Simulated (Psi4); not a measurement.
# HCl (hydrogen chloride) at HF/STO-3G

What is the vertical electron affinity of HCl (hydrogen chloride) at HF/STO-3G? 

Program for the calculation: Psi4 1.11.

### 1 The molecule

HCl has 2 atoms, charge 0, and is taken as a singlet. SMILES: `Cl`. Geometry: relaxed at PBE0-D4/def2-TZVP.

Bond lengths: Cl1–H2 1.279 Å.

### 2 A single-point energy at HF/STO-3G

File job.py:

```python
import psi4

psi4.set_memory(1600000000)
psi4.set_num_threads(1)
psi4.set_output_file('psi4.out', False)

geom = psi4.geometry("""
0 1
Cl     1.03179046    -0.33731611     0.53063510
H     -1.03179046     0.33731611    -0.53063510
units au
symmetry c1
""")

psi4.set_options({
    'puream': True,
    'scf_type': 'pk',
})

e, wfn = psi4.energy("hf/STO-3G", molecule=geom, return_wfn=True)
print(f'hf/STO-3G energy: {e:.10f} Eh')
```

Launch:

```
$ python job.py
```

psi4.out:

```text
Psi4 1.11 release

   => Loading Basis Set <=

    Name: STO-3G
    Role: ORBITAL
    Keyword: BASIS

         ---------------------------------------------------------
                                   SCF
                              RHF Reference
                        1 Threads,   1525 MiB Core
         ---------------------------------------------------------

  ==> Geometry <==

    Molecular point group: c1
    Full point group: C_inf_v

    Geometry (in Bohr), charge = 0, multiplicity = 1:

       Center              X                  Y                   Z               Mass
    ------------   -----------------  -----------------  -----------------  -----------------
         CL           0.000000000000     0.000000000000     0.067695947906    34.968852682000
         H           -0.000000000000    -0.000000000000    -2.348869648775     1.007825032230

  Running in c1 symmetry.

  Rotational constants: A = ************  B =     10.52329  C =     10.52329 [cm^-1]
  Rotational constants: A = ************  B = 315480.33126  C = 315480.33126 [MHz]
  Nuclear repulsion =    7.034776967508856

  Charge       = 0
  Multiplicity = 1
  Electrons    = 18
  Nalpha       = 9
  Nbeta        = 9

  ==> Algorithm <==

  SCF Algorithm Type is PK.
  DIIS enabled.
  MOM disabled.
  Fractional occupation disabled.
  Guess Type is SAD.
  Energy threshold   = 1.00e-06
  Density threshold  = 1.00e-06
  Integral threshold = 1.00e-12

  ==> Primary Basis <==

  Basis Set: STO-3G
    Blend: STO-3G
    Number of shells: 6
    Number of basis functions: 10
    Number of Cartesian functions: 10
    Spherical Harmonics?: true
    Max angular momentum: 1

  ==> Integral Setup <==

  Using in-core PK algorithm.
   Calculation information:
      Number of atoms:                   2
      Number of AO shells:               6
      Number of primitives:             18
      Number of atomic orbitals:        10
      Number of basis functions:        10

      Integral cutoff                 1.00e-12
      Number of threads:                 1

  Performing in-core PK
  Using 3080 doubles for integral storage.
  We computed 231 shell quartets total.
  Whereas there are 231 unique shell quartets.

  ==> DiskJK: Disk-Based J/K Matrices <==

    J tasked:                  Yes
    K tasked:                  Yes
    wK tasked:                  No
    Memory [MiB]:             1144
    Schwarz Cutoff:          1E-12

  Minimum eigenvalue in the overlap matrix is 3.5955787773E-01.
  Reciprocal condition number of the overlap matrix is 2.1270413157E-01.
    Using symmetric orthogonalization.

  ==> Pre-Iterations <==

  SCF Guess: Superposition of Atomic Densities via on-the-fly atomic UHF (no occupation information).

   -------------------------
    Irrep   Nso     Nmo
   -------------------------
     A         10      10
   -------------------------
    Total      10      10
   -------------------------

  ==> Iterations <==

                        Total Energy        Delta E     RMS |[F,P]|

   @RHF iter SAD:  -454.83181624280746   -4.54832e+02   0.00000e+00
   @RHF iter   1:  -455.11053406242388   -2.78718e-01   1.44781e-02 DIIS/ADIIS
   @RHF iter   2:  -455.13480197652592   -2.42679e-02   1.52037e-03 DIIS/ADIIS
   @RHF iter   3:  -455.13506185580076   -2.59879e-04   6.80129e-05 DIIS
   @RHF iter   4:  -455.13506218037207   -3.24571e-07   8.63653e-06 DIIS
   @RHF iter   5:  -455.13506218724916   -6.87709e-09   3.72534e-07 DIIS
  Energy and wave function converged.

  ==> Post-Iterations <==

    Orbital Energies [Eh]
    ---------------------

    Doubly Occupied:

       1A   -103.722145     2A    -10.403619     3A     -7.848453
       4A     -7.841785     5A     -7.841785     6A     -1.042658
       7A     -0.563623     8A     -0.422849     9A     -0.422849

    Virtual:

      10A      0.401330

    Final Occupation by Irrep:
              A
    DOCC [     9 ]
    NA   [     9 ]
    NB   [     9 ]

  @RHF Final Energy:  -455.13506218724916

   => Energetics <=

    Nuclear Repulsion Energy =              7.0347769675088561
    One-Electron Energy =                -644.1201175744761258
    Two-Electron Energy =                 181.9502784197181313
    Total Energy =                       -455.1350621872491615

Computation Completed

Properties will be evaluated at   0.000000,   0.000000,   0.000000 [a0]

Properties computed using the SCF density matrix

 Multipole Moments:

 ------------------------------------------------------------------------------------
     Multipole            Electronic (a.u.)      Nuclear  (a.u.)        Total (a.u.)
 ------------------------------------------------------------------------------------

 L = 1.  Multiply by 2.5417464519 to convert [e a0] to [Debye]
 Dipole X            :         -0.0000000           -0.0000000           -0.0000000
 Dipole Y            :         -0.0000000           -0.0000000           -0.0000000
 Dipole Z            :          0.5145236           -1.1980385           -0.6835149
 Magnitude           :                                                    0.6835149

 ------------------------------------------------------------------------------------

	total time  =          1 seconds =       0.02 minutes
```

On the terminal:

```text
hf/STO-3G energy: -455.1350621872 Eh
```

Wall time 2.3 s (1 thread of AMD EPYC 7B13 (Zen 3), shared host); peak memory 0.18 GiB.

### 3 The doublet anion at the same level

File run.py:

```python
import psi4

psi4.set_memory(1600000000)
psi4.set_num_threads(1)
psi4.set_output_file('clh.out', False)

geom = psi4.geometry("""
-1 2
Cl     1.03179046    -0.33731611     0.53063510
H     -1.03179046     0.33731611    -0.53063510
units bohr
symmetry c1
""")

psi4.set_options({
    'reference': 'uhf',
    'puream': True,
    'scf_type': 'pk',
    'maxiter': 100,
})

result, w = psi4.energy("hf/STO-3G", return_wfn=True)
print(f'hf/STO-3G energy: {result:.10f} Eh')
for k, v in sorted(psi4.core.scalar_variables().items()):
    print(f'{k:45s} {v:18.10f}')
```

Launch:

```
$ python run.py
```

clh.out:

```text
Psi4 1.11 release

   => Loading Basis Set <=

    Name: STO-3G
    Role: ORBITAL
    Keyword: BASIS

         ---------------------------------------------------------
                                   SCF
                              UHF Reference
                        1 Threads,   1525 MiB Core
         ---------------------------------------------------------

  ==> Geometry <==

    Molecular point group: c1
    Full point group: C_inf_v

    Geometry (in Bohr), charge = -1, multiplicity = 2:

       Center              X                  Y                   Z               Mass
    ------------   -----------------  -----------------  -----------------  -----------------
         CL           0.000000000000     0.000000000000     0.067695947906    34.968852682000
         H           -0.000000000000    -0.000000000000    -2.348869648775     1.007825032230

  Running in c1 symmetry.

  Rotational constants: A = ************  B =     10.52329  C =     10.52329 [cm^-1]
  Rotational constants: A = ************  B = 315480.33126  C = 315480.33126 [MHz]
  Nuclear repulsion =    7.034776967508856

  Charge       = -1
  Multiplicity = 2
  Electrons    = 19
  Nalpha       = 10
  Nbeta        = 9

  ==> Algorithm <==

  SCF Algorithm Type is PK.
  DIIS enabled.
  MOM disabled.
  Fractional occupation disabled.
  Guess Type is SAD.
  Energy threshold   = 1.00e-06
  Density threshold  = 1.00e-06
  Integral threshold = 1.00e-12

  ==> Primary Basis <==

  Basis Set: STO-3G
    Blend: STO-3G
    Number of shells: 6
    Number of basis functions: 10
    Number of Cartesian functions: 10
    Spherical Harmonics?: true
    Max angular momentum: 1

  ==> Integral Setup <==

  Using in-core PK algorithm.
   Calculation information:
      Number of atoms:                   2
      Number of AO shells:               6
      Number of primitives:             18
      Number of atomic orbitals:        10
      Number of basis functions:        10

      Integral cutoff                 1.00e-12
      Number of threads:                 1

  Performing in-core PK
  Using 3080 doubles for integral storage.
  We computed 231 shell quartets total.
  Whereas there are 231 unique shell quartets.

  ==> DiskJK: Disk-Based J/K Matrices <==

    J tasked:                  Yes
    K tasked:                  Yes
    wK tasked:                  No
    Memory [MiB]:             1144
    Schwarz Cutoff:          1E-12

  Minimum eigenvalue in the overlap matrix is 3.5955787773E-01.
  Reciprocal condition number of the overlap matrix is 2.1270413157E-01.
    Using symmetric orthogonalization.

  ==> Pre-Iterations <==

  SCF Guess: Superposition of Atomic Densities via on-the-fly atomic UHF (no occupation information).

   -------------------------
    Irrep   Nso     Nmo
   -------------------------
     A         10      10
   -------------------------
    Total      10      10
   -------------------------

  ==> Iterations <==

                        Total Energy        Delta E     RMS |[F,P]|

   @UHF iter SAD:  -454.83181624280746   -4.54832e+02   0.00000e+00
   @UHF iter   1:  -454.74385959225566    8.79567e-02   2.88888e-03 DIIS/ADIIS
   @UHF iter   2:  -454.74421247635610   -3.52884e-04   5.32563e-04 DIIS/ADIIS
   @UHF iter   3:  -454.74423702446643   -2.45481e-05   1.00021e-04 DIIS/ADIIS
   @UHF iter   4:  -454.74423816333166   -1.13887e-06   1.20722e-05 DIIS
   @UHF iter   5:  -454.74423818441699   -2.10853e-08   1.17324e-07 DIIS
  Energy and wave function converged.

  ==> Post-Iterations <==

   @Spin Contamination Metric:   8.881784197E-15
   @S^2 Expected:                7.500000000E-01
   @S^2 Observed:                7.500000000E-01
   @S   Expected:                5.000000000E-01
   @S   Observed:                5.000000000E-01

    Orbital Energies [Eh]
    ---------------------

    Alpha Occupied:

       1A   -103.098811     2A     -9.821724     3A     -7.270608
       4A     -7.258260     5A     -7.258260     6A     -0.615701
       7A     -0.200469     8A     -0.002286     9A     -0.002286
      10A      0.383679

    Alpha Virtual:

    Beta Occupied:

       1A   -103.093742     2A     -9.814018     3A     -7.255126
       4A     -7.255126     5A     -7.250171     6A     -0.565610
       7A     -0.063899     8A      0.017305     9A      0.017305

    Beta Virtual:

      10A      0.999934

    Final Occupation by Irrep:
              A
    DOCC [     9 ]
    SOCC [     1 ]
    NA   [    10 ]
    NB   [     9 ]

  @UHF Final Energy:  -454.74423818441699

   => Energetics <=

    Nuclear Repulsion Energy =              7.0347769675088561
    One-Electron Energy =                -653.1502182408984254
    Two-Electron Energy =                 191.3712030889726350
    Total Energy =                       -454.7442381844169859

  UHF NO Occupations:
  HONO-2 :    8  A 2.0000000
  HONO-1 :    9  A 2.0000000
  HONO-0 :   10  A 1.0000000

Computation Completed

Properties will be evaluated at   0.000000,   0.000000,   0.000000 [a0]

Properties computed using the SCF density matrix

 Multipole Moments:

 ------------------------------------------------------------------------------------
     Multipole            Electronic (a.u.)      Nuclear  (a.u.)        Total (a.u.)
 ------------------------------------------------------------------------------------

 L = 1.  Multiply by 2.5417464519 to convert [e a0] to [Debye]
 Dipole X            :          0.0000000           -0.0000000            0.0000000
 Dipole Y            :          0.0000000           -0.0000000            0.0000000
 Dipole Z            :          1.7183623           -1.1980385            0.5203238
 Magnitude           :                                                    0.5203238

 ------------------------------------------------------------------------------------

	total time  =          1 seconds =       0.02 minutes
```

Standard output:

```text
hf/STO-3G energy: -454.7442381844 Eh
CURRENT ENERGY                                   -454.7442381844
CURRENT REFERENCE ENERGY                         -454.7442381844
DD SOLVATION ENERGY                                 0.0000000000
HF KINETIC ENERGY                                 449.7098003803
HF POTENTIAL ENERGY                              -904.4540385647
HF TOTAL ENERGY                                  -454.7442381844
HF VIRIAL RATIO                                     2.0111948590
NUCLEAR REPULSION ENERGY                            7.0347769675
ONE-ELECTRON ENERGY                              -653.1502182409
PCM POLARIZATION ENERGY                             0.0000000000
PE ENERGY                                           0.0000000000
SCF ITERATION ENERGY                             -454.7442381844
SCF ITERATIONS                                      5.0000000000
SCF TOTAL ENERGY                                 -454.7442381844
TWO-ELECTRON ENERGY                               191.3712030890
```

Run time: 2.4 s. Hardware: 1 thread of AMD EPYC 7B13 (Zen 3), shared host; peak memory 0.18 GiB.

### 4 Summary of results

Level: HF/STO-3G.

```
                                         quantity          value
                        singlet HCl: total energy  -455.13506 Eh
                       singlet HCl: dipole moment         1.74 D
                         singlet HCl: HOMO energy      -11.51 eV
                         singlet HCl: LUMO energy       10.92 eV
                       singlet HCl: HOMO–LUMO gap       22.43 eV
                      doublet anion: total energy  -454.74424 Eh
doublet anion: HOMO energy (highest over α and β)       10.44 eV
 doublet anion: LUMO energy (lowest over α and β)       27.21 eV
                              doublet anion: ⟨S²⟩          0.750
vertical electron affinity (to the doublet anion)     -10.635 eV
```

In words: The anion lies 10.63 eV (245 kcal/mol) above the neutral: the electron isn't bound at this level, and such a value depends on the basis. Without diffuse functions anions come out too high. Hartree–Fock misses the correlation that binds many anions. In a minimal basis such a difference can be off by several eV, whatever the method. The HOMO (doublet anion) lies at positive energy, 10.44 eV: the electron is unbound at this level or held by a compact basis; values depend on the basis.
